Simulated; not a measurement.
Results of PBE-D4 (PAW) for rock-salt SrS.

Settings: plane-wave cutoff 520 eV, 10×10×10 k mesh, Fermi–Dirac smearing 0.01 eV, scalar-relativistic PAW data made under PBE.

Cell (relaxed at this level):

```
SrS
1.0
    0.00000     3.00044     3.00044
    3.00044     0.00000     3.00044
    3.00044     3.00044     0.00000
Sr S
1 1
Direct
  0.00000   0.00000   0.00000
  0.50000   0.50000   0.50000
```

Problem. What does this level give for the band gap, smallest direct gap on the k points sampled and direct gap at Γ?

Solution. 
- band gap = 2.46 eV
- smallest direct gap on the k points sampled = 2.93 eV
- direct gap at Γ = 3.73 eV

Spin–orbit coupling is not included.

Static lattice: no zero-point or thermal effects.

Computing time: around 22 core-seconds (rough).

The program is a first-principles code.
